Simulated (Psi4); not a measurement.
**PBE/def2-TZVP (sweep point 7) run of BH3O (BH2(OH))**

What is the vertical electron affinity of BH3O (BH2(OH)) at PBE/def2-TZVP (sweep point 7)? 

The results are computed with Psi4 1.11.

4 further runs of the same task are left out: 4 set aside as unsound or not needed.

## Step 1: The system as given

The species is BH3O (5 atoms), meant as a singlet with charge 0. SMILES: `[H]B([H])O`. The coordinates come from a GFN2-xTB relaxation.

Bond lengths: B1–O4 1.325 Å, B1–H2 1.172 Å, B1–H3 1.182 Å, O4–H5 0.958 Å. Angles: B1–O4–H5 117.9°, H2–B1–O4 115.8°, H3–B1–O4 122.8°, H2–B1–H3 121.4°.

## Step 2: A single-point energy at PBE/def2-TZVP (sweep point 7)

File bh3o.inp:

```
memory 1600 MB

molecule molecule1 {
  0 1
  B      0.270970     0.302480    -0.108500
  H      1.403550     0.390040    -0.395610
  H     -0.432910     1.251360    -0.080700
  O     -0.159420    -0.918700     0.174490
  H     -1.082200    -1.025180     0.410320
  symmetry c1
}

set {
  basis def2-TZVP
  puream true
  scf_type pk
  dft_radial_points 150
  dft_spherical_points 974
}

energy('pbe')
```

Command:

```
$ psi4 -i bh3o.inp -o bh3o.out -n 1
```

bh3o.out:

```text
Psi4 1.11 release

   => Loading Basis Set <=

    Name: DEF2-TZVP
    Role: ORBITAL
    Keyword: BASIS

         ---------------------------------------------------------
                                   SCF
                              RKS Reference
                        1 Threads,   1525 MiB Core
         ---------------------------------------------------------

  ==> Geometry <==

    Molecular point group: c1
    Full point group: C1

    Geometry (in Angstrom), charge = 0, multiplicity = 1:

       Center              X                  Y                   Z               Mass
    ------------   -----------------  -----------------  -----------------  -----------------
         B            0.260284890026     0.660262753790    -0.159450851960    11.009305360000
         H            1.392864890026     0.747822753790    -0.446560851960     1.007825032230
         H           -0.443595109974     1.609142753790    -0.131650851960     1.007825032230
         O           -0.170105109974    -0.560917246210     0.123539148040    15.994914619570
         H           -1.092885109974    -0.667397246210     0.359369148040     1.007825032230

  Running in c1 symmetry.

  Rotational constants: A =      6.09441  B =      1.04533  C =      0.89228 [cm^-1]
  Rotational constants: A = 182705.92282  B =  31338.23520  C =  26750.02093 [MHz]
  Nuclear repulsion =   30.808510932835333

  Charge       = 0
  Multiplicity = 1
  Electrons    = 16
  Nalpha       = 8
  Nbeta        = 8

  ==> Algorithm <==

  SCF Algorithm Type is PK.
  DIIS enabled.
  MOM disabled.
  Fractional occupation disabled.
  Guess Type is SAD.
  Energy threshold   = 1.00e-06
  Density threshold  = 1.00e-06
  Integral threshold = 1.00e-12

  ==> Primary Basis <==

  Basis Set: DEF2-TZVP
    Blend: DEF2-TZVP
    Number of shells: 34
    Number of basis functions: 80
    Number of Cartesian functions: 90
    Spherical Harmonics?: true
    Max angular momentum: 3

  ==> DFT Potential <==

   => LibXC <=

    Version 7.1.2

   => Composite Functional: PBE <=

    PBE GGA Exchange-Correlation Functional

    Deriv               =              1
    GGA                 =           TRUE
    Meta                =          FALSE

    Exchange Hybrid     =          FALSE
    MP2 Hybrid          =          FALSE

   => Exchange Functionals <=

    1.0000     XC_GGA_X_PBE

   => Correlation Functionals <=

    1.0000     XC_GGA_C_PBE

   => LibXC Density Thresholds  <==

    XC_GGA_C_PBE:  1.00E-12
    XC_GGA_X_PBE:  1.00E-15

   => Molecular Quadrature <=

    Radial Scheme          =       TREUTLER
    Pruning Scheme         =           NONE
    Nuclear Scheme         =       TREUTLER

    Blocking Scheme        =         OCTREE
    BS radius alpha        =              1
    Pruning alpha          =              1
    Radial Points          =            150
    Spherical Points       =            974
    Total Points           =         701729
    Total Blocks           =           4860
    Max Points             =            256
    Max Functions          =             80
    Weights Tolerance      =       1.00E-15

  ==> Integral Setup <==

  Using in-core PK algorithm.
   Calculation information:
      Number of atoms:                   5
      Number of AO shells:              34
      Number of primitives:             58
      Number of atomic orbitals:        90
      Number of basis functions:        80

      Integral cutoff                 1.00e-12
      Number of threads:                 1

  Performing in-core PK
  Using 10500840 doubles for integral storage.
  We computed 176490 shell quartets total.
  Whereas there are 177310 unique shell quartets.

  ==> DiskJK: Disk-Based J/K Matrices <==

    J tasked:                  Yes
    K tasked:                   No
    wK tasked:                  No
    Memory [MiB]:              312
    Schwarz Cutoff:          1E-12

  Cached 50.0% of DFT collocation blocks in 0.727 [GiB].

  Minimum eigenvalue in the overlap matrix is 6.0087728110E-04.
  Reciprocal condition number of the overlap matrix is 9.6206439314E-05.
    Using symmetric orthogonalization.

  ==> Pre-Iterations <==

  SCF Guess: Superposition of Atomic Densities via on-the-fly atomic UHF (no occupation information).

   -------------------------
    Irrep   Nso     Nmo
   -------------------------
     A         80      80
   -------------------------
    Total      80      80
   -------------------------

  ==> Iterations <==

                        Total Energy        Delta E     RMS |[F,P]|

   @RKS iter SAD:  -101.29591152482396   -1.01296e+02   0.00000e+00
   @RKS iter   1:  -101.57770548167093   -2.81794e-01   9.52743e-03 DIIS/ADIIS
   @RKS iter   2:  -100.89050219581927    6.87203e-01   1.85044e-02 DIIS/ADIIS
   @RKS iter   3:  -101.79326214657300   -9.02760e-01   2.49104e-03 DIIS/ADIIS
   @RKS iter   4:  -101.81263736602236   -1.93752e-02   9.17398e-04 DIIS/ADIIS
   @RKS iter   5:  -101.81535363403982   -2.71627e-03   1.14805e-04 DIIS/ADIIS
   @RKS iter   6:  -101.81539829393884   -4.46599e-05   1.78082e-05 DIIS
   @RKS iter   7:  -101.81539907736521   -7.83426e-07   2.32261e-06 DIIS
   @RKS iter   8:  -101.81539909418692   -1.68217e-08   4.89637e-07 DIIS
  Energy and wave function converged.

  ==> Post-Iterations <==

   Electrons on quadrature grid:
      Ntotal   =   16.0000000000 ; deviation = 1.474e-11

    Orbital Energies [Eh]
    ---------------------

    Doubly Occupied:

       1A    -18.783482     2A     -6.511746     3A     -0.960185
       4A     -0.534867     5A     -0.407417     6A     -0.358662
       7A     -0.337749     8A     -0.266031

    Virtual:

       9A     -0.047778    10A     -0.001526    11A      0.070569
      12A      0.083963    13A      0.116745    14A      0.129165
      15A      0.133291    16A      0.187501    17A      0.303424
      18A      0.335722    19A      0.340575    20A      0.422510
      21A      0.435509    22A      0.444705    23A      0.460322
      24A      0.502243    25A      0.536400    26A      0.636680
      27A      0.675149    28A      0.705389    29A      0.721103
      30A      0.768538    31A      0.850688    32A      0.869185
      33A      1.041293    34A      1.147830    35A      1.317154
      36A      1.436223    37A      1.476163    38A      1.508874
      39A      1.560124    40A      1.601684    41A      1.666005
      42A      1.675149    43A      1.749924    44A      1.800557
      45A      1.830590    46A      1.875565    47A      1.933782
      48A      1.961239    49A      2.088898    50A      2.096824
      51A      2.246427    52A      2.277295    53A      2.317212
      54A      2.419011    55A      2.455575    56A      2.465047
      57A      2.564735    58A      2.716291    59A      2.787880
      60A      2.857794    61A      2.898571    62A      2.920509
      63A      3.113160    64A      3.395204    65A      3.508614
      66A      3.906406    67A      5.066708    68A      5.136201
      69A      5.337456    70A      5.413927    71A      5.518647
      72A      5.738615    73A      6.179160    74A      6.239735
      75A      6.451446    76A      6.541710    77A      6.728970
      78A      6.975891    79A     14.750185    80A     43.001767

    Final Occupation by Irrep:
              A
    DOCC [     8 ]
    NA   [     8 ]
    NB   [     8 ]

  @RKS Final Energy:  -101.81539909418692

   => Energetics <=

    Nuclear Repulsion Energy =             30.8085109328353326
    One-Electron Energy =                -199.1599824487222463
    Two-Electron Energy =                  80.2003582195331859
    DFT Exchange-Correlation Energy =     -13.6642857978331875
    Empirical Dispersion Energy =           0.0000000000000000
    VV10 Nonlocal Energy =                  0.0000000000000000
    Total Energy =                       -101.8153990941869154

Computation Completed

Properties will be evaluated at   0.000000,   0.000000,   0.000000 [a0]

Properties computed using the SCF density matrix

 Multipole Moments:

 ------------------------------------------------------------------------------------
     Multipole            Electronic (a.u.)      Nuclear  (a.u.)        Total (a.u.)
 ------------------------------------------------------------------------------------

 L = 1.  Multiply by 2.5417464519 to convert [e a0] to [Debye]
 Dipole X            :         -0.2572463           -0.3836744           -0.6409208
 Dipole Y            :         -1.0319196            0.9515604           -0.0803593
 Dipole Z            :          0.2182555           -0.0525035            0.1657520
 Magnitude           :                                                    0.6668664

 ------------------------------------------------------------------------------------

	total time  =         11 seconds =       0.18 minutes

    Psi4 run time: 0:00:11.31
```

Wall time 12 s (1 thread of Intel Xeon 6975P-C (Granite Rapids), shared host); peak memory 1.1 GiB.

## Step 3: The doublet anion at the same level

File calc.inp:

```
memory 1600 mb

molecule m {
  -1 2
  B      0.270970     0.302480    -0.108500
  H      1.403550     0.390040    -0.395610
  H     -0.432910     1.251360    -0.080700
  O     -0.159420    -0.918700     0.174490
  H     -1.082200    -1.025180     0.410320
  symmetry c1
}

set {
  reference uks
  puream true
  scf_type pk
  dft_radial_points 150
  dft_spherical_points 974
  maxiter 150
}

e = energy("pbe/def2-TZVP")
```

Command:

```
$ psi4 -n 1 calc.inp calc.out
```

calc.out:

```text
Psi4 1.11 release

   => Loading Basis Set <=

    Name: DEF2-TZVP
    Role: ORBITAL
    Keyword: BASIS

         ---------------------------------------------------------
                                   SCF
                              UKS Reference
                        1 Threads,   1525 MiB Core
         ---------------------------------------------------------

  ==> Geometry <==

    Molecular point group: c1
    Full point group: C1

    Geometry (in Angstrom), charge = -1, multiplicity = 2:

       Center              X                  Y                   Z               Mass
    ------------   -----------------  -----------------  -----------------  -----------------
         B            0.260284890026     0.660262753790    -0.159450851960    11.009305360000
         H            1.392864890026     0.747822753790    -0.446560851960     1.007825032230
         H           -0.443595109974     1.609142753790    -0.131650851960     1.007825032230
         O           -0.170105109974    -0.560917246210     0.123539148040    15.994914619570
         H           -1.092885109974    -0.667397246210     0.359369148040     1.007825032230

  Running in c1 symmetry.

  Rotational constants: A =      6.09441  B =      1.04533  C =      0.89228 [cm^-1]
  Rotational constants: A = 182705.92282  B =  31338.23520  C =  26750.02093 [MHz]
  Nuclear repulsion =   30.808510932835333

  Charge       = -1
  Multiplicity = 2
  Electrons    = 17
  Nalpha       = 9
  Nbeta        = 8

  ==> Algorithm <==

  SCF Algorithm Type is PK.
  DIIS enabled.
  MOM disabled.
  Fractional occupation disabled.
  Guess Type is SAD.
  Energy threshold   = 1.00e-06
  Density threshold  = 1.00e-06
  Integral threshold = 1.00e-12

  ==> Primary Basis <==

  Basis Set: DEF2-TZVP
    Blend: DEF2-TZVP
    Number of shells: 34
    Number of basis functions: 80
    Number of Cartesian functions: 90
    Spherical Harmonics?: true
    Max angular momentum: 3

  ==> DFT Potential <==

   => LibXC <=

    Version 7.1.2

   => Composite Functional: PBE <=

    PBE GGA Exchange-Correlation Functional

    Deriv               =              1
    GGA                 =           TRUE
    Meta                =          FALSE

    Exchange Hybrid     =          FALSE
    MP2 Hybrid          =          FALSE

   => Exchange Functionals <=

    1.0000     XC_GGA_X_PBE

   => Correlation Functionals <=

    1.0000     XC_GGA_C_PBE

   => LibXC Density Thresholds  <==

    XC_GGA_C_PBE:  1.00E-12
    XC_GGA_X_PBE:  1.00E-15

   => Molecular Quadrature <=

    Radial Scheme          =       TREUTLER
    Pruning Scheme         =           NONE
    Nuclear Scheme         =       TREUTLER

    Blocking Scheme        =         OCTREE
    BS radius alpha        =              1
    Pruning alpha          =              1
    Radial Points          =            150
    Spherical Points       =            974
    Total Points           =         701729
    Total Blocks           =           4860
    Max Points             =            256
    Max Functions          =             80
    Weights Tolerance      =       1.00E-15

  ==> Integral Setup <==

  Using in-core PK algorithm.
   Calculation information:
      Number of atoms:                   5
      Number of AO shells:              34
      Number of primitives:             58
      Number of atomic orbitals:        90
      Number of basis functions:        80

      Integral cutoff                 1.00e-12
      Number of threads:                 1

  Performing in-core PK
  Using 10500840 doubles for integral storage.
  We computed 176490 shell quartets total.
  Whereas there are 177310 unique shell quartets.

  ==> DiskJK: Disk-Based J/K Matrices <==

    J tasked:                  Yes
    K tasked:                   No
    wK tasked:                  No
    Memory [MiB]:              312
    Schwarz Cutoff:          1E-12

  Cached 50.0% of DFT collocation blocks in 0.727 [GiB].

  Minimum eigenvalue in the overlap matrix is 6.0087728110E-04.
  Reciprocal condition number of the overlap matrix is 9.6206439314E-05.
    Using symmetric orthogonalization.

  ==> Pre-Iterations <==

  SCF Guess: Superposition of Atomic Densities via on-the-fly atomic UHF (no occupation information).

   -------------------------
    Irrep   Nso     Nmo
   -------------------------
     A         80      80
   -------------------------
    Total      80      80
   -------------------------

  ==> Iterations <==

                        Total Energy        Delta E     RMS |[F,P]|

   @UKS iter SAD:  -101.29591152482396   -1.01296e+02   0.00000e+00
   @UKS iter   1:  -101.25489283326581    4.10187e-02   1.22750e-02 ADIIS/DIIS
   @UKS iter   2:   -99.05944960720568    2.19544e+00   2.80037e-02 ADIIS/DIIS
   @UKS iter   3:  -101.62293400998409   -2.56348e+00   4.89216e-03 ADIIS/DIIS
   @UKS iter   4:  -101.67590108062808   -5.29671e-02   4.75330e-03 ADIIS/DIIS
   @UKS iter   5:  -101.75148248276305   -7.55814e-02   9.19753e-04 ADIIS/DIIS
   @UKS iter   6:  -101.75569303991904   -4.21056e-03   2.87935e-04 ADIIS/DIIS
   @UKS iter   7:  -101.75606468127206   -3.71641e-04   5.30228e-05 DIIS
   @UKS iter   8:  -101.75607565445678   -1.09732e-05   1.19006e-05 DIIS
   @UKS iter   9:  -101.75607614846285   -4.94006e-07   2.53898e-06 DIIS
   @UKS iter  10:  -101.75607617726180   -2.87990e-08   5.31982e-07 DIIS
  Energy and wave function converged.

  ==> Post-Iterations <==

   Electrons on quadrature grid:
      Nalpha   =    8.9999999997 ; deviation = -2.843e-10
      Nbeta    =    8.0000000000 ; deviation = -7.933e-12
      Ntotal   =   16.9999999997 ; deviation = -2.923e-10

   @Spin Contamination Metric:   2.089473706E-03
   @S^2 Expected:                7.500000000E-01
   @S^2 Observed:                7.520894737E-01
   @S   Expected:                5.000000000E-01
   @S   Observed:                5.000000000E-01

    Orbital Energies [Eh]
    ---------------------

    Alpha Occupied:

       1A    -18.523061     2A     -6.234781     3A     -0.711402
       4A     -0.289121     5A     -0.160853     6A     -0.112208
       7A     -0.092508     8A     -0.021857     9A      0.162210

    Alpha Virtual:

      10A      0.183099    11A      0.231941    12A      0.254939
      13A      0.284808    14A      0.315657    15A      0.328877
      16A      0.390858    17A      0.515027    18A      0.547064
      19A      0.563014    20A      0.623692    21A      0.647316
      22A      0.649876    23A      0.662614    24A      0.719877
      25A      0.746634    26A      0.859588    27A      0.893111
      28A      0.925284    29A      0.941918    30A      1.001767
      31A      1.072227    32A      1.096164    33A      1.259936
      34A      1.386820    35A      1.555122    36A      1.681011
      37A      1.705322    38A      1.749758    39A      1.802015
      40A      1.842875    41A      1.909919    42A      1.917242
      43A      1.983532    44A      2.034482    45A      2.078339
      46A      2.112125    47A      2.168900    48A      2.196137
      49A      2.325821    50A      2.336278    51A      2.480294
      52A      2.512602    53A      2.560711    54A      2.651729
      55A      2.701512    56A      2.707980    57A      2.800424
      58A      2.957197    59A      3.023306    60A      3.104727
      61A      3.143510    62A      3.166770    63A      3.358352
      64A      3.642514    65A      3.762557    66A      4.144241
      67A      5.313895    68A      5.383405    69A      5.584145
      70A      5.664401    71A      5.769875    72A      5.987098
      73A      6.423210    74A      6.486132    75A      6.697858
      76A      6.788306    77A      6.977284    78A      7.219935
      79A     15.022395    80A     43.259851

    Beta Occupied:

       1A    -18.519428     2A     -6.230362     3A     -0.705262
       4A     -0.284550     5A     -0.151643     6A     -0.105922
       7A     -0.075831     8A     -0.017953

    Beta Virtual:

       9A      0.186873    10A      0.206214    11A      0.255994
      12A      0.264124    13A      0.297064    14A      0.343504
      15A      0.355735    16A      0.394913    17A      0.519050
      18A      0.557196    19A      0.591126    20A      0.649189
      21A      0.653863    22A      0.655649    23A      0.669367
      24A      0.747641    25A      0.750033    26A      0.865184
      27A      0.908283    28A      0.940896    29A      0.956696
      30A      1.014611    31A      1.090947    32A      1.138246
      33A      1.274735    34A      1.392411    35A      1.557469
      36A      1.700417    37A      1.707591    38A      1.773227
      39A      1.821243    40A      1.847131    41A      1.921599
      42A      1.930236    43A      2.013192    44A      2.045281
      45A      2.109747    46A      2.118037    47A      2.193638
      48A      2.212885    49A      2.338630    50A      2.343903
      51A      2.490819    52A      2.533714    53A      2.579208
      54A      2.654171    55A      2.713763    56A      2.729739
      57A      2.803292    58A      2.961870    59A      3.030221
      60A      3.125153    61A      3.148633    62A      3.172882
      63A      3.367081    64A      3.646272    65A      3.768203
      66A      4.149752    67A      5.322371    68A      5.391600
      69A      5.591640    70A      5.676087    71A      5.777945
      72A      5.988514    73A      6.431870    74A      6.500490
      75A      6.706163    76A      6.803245    77A      6.981563
      78A      7.223155    79A     15.028822    80A     43.263916

    Final Occupation by Irrep:
              A
    DOCC [     8 ]
    SOCC [     1 ]
    NA   [     9 ]
    NB   [     8 ]

  @UKS Final Energy:  -101.75607617726180

   => Energetics <=

    Nuclear Repulsion Energy =             30.8085109328353326
    One-Electron Energy =                -203.1428175916717294
    Two-Electron Energy =                  84.4520056262639969
    DFT Exchange-Correlation Energy =     -13.8737751446894038
    Empirical Dispersion Energy =           0.0000000000000000
    VV10 Nonlocal Energy =                  0.0000000000000000
    Total Energy =                       -101.7560761772618037

  UHF NO Occupations:
  HONO-2 :    7  A 1.9997996
  HONO-1 :    8  A 1.9993024
  HONO-0 :    9  A 1.0000000
  LUNO+0 :   10  A 0.0006976
  LUNO+1 :   11  A 0.0002004
  LUNO+2 :   12  A 0.0001114
  LUNO+3 :   13  A 0.0000212

Computation Completed

Properties will be evaluated at   0.000000,   0.000000,   0.000000 [a0]

Properties computed using the SCF density matrix

 Multipole Moments:

 ------------------------------------------------------------------------------------
     Multipole            Electronic (a.u.)      Nuclear  (a.u.)        Total (a.u.)
 ------------------------------------------------------------------------------------

 L = 1.  Multiply by 2.5417464519 to convert [e a0] to [Debye]
 Dipole X            :         -0.6936857           -0.3836744           -1.0773601
 Dipole Y            :         -2.3320466            0.9515604           -1.3804863
 Dipole Z            :          0.5086602           -0.0525035            0.4561568
 Magnitude           :                                                    1.8095652

 ------------------------------------------------------------------------------------

	total time  =         21 seconds =       0.35 minutes

    Psi4 run time: 0:00:20.46
```

It took 22 s on 1 thread of Intel Xeon 6975P-C (Granite Rapids), shared host; peak memory 1.1 GiB.

## Step 4: Outcome

Level: PBE/def2-TZVP (sweep point 7).

| quantity | value |
| --- | --- |
| singlet BH3O: total energy | -101.81540 Eh |
| singlet BH3O: dipole moment | 1.70 D |
| singlet BH3O: HOMO energy | -7.24 eV |
| singlet BH3O: LUMO energy | -1.30 eV |
| singlet BH3O: HOMO–LUMO gap | 5.94 eV |
| doublet anion: total energy | -101.75608 Eh |
| doublet anion: HOMO energy (highest over α and β) | 4.41 eV |
| doublet anion: LUMO energy (lowest over α and β) | 4.98 eV |
| doublet anion: ⟨S²⟩ | 0.752 |
| vertical electron affinity (to the doublet anion) | -1.614 eV |

What this shows: The anion lies 1.61 eV (156 kJ/mol) above the neutral: the electron isn't bound at this level, and such a value depends on the basis. Without diffuse functions anions come out too high. The HOMO (doublet anion) lies at positive energy, 4.41 eV, as semi-local functionals often give for anions; only total energies tell whether the electron is bound.
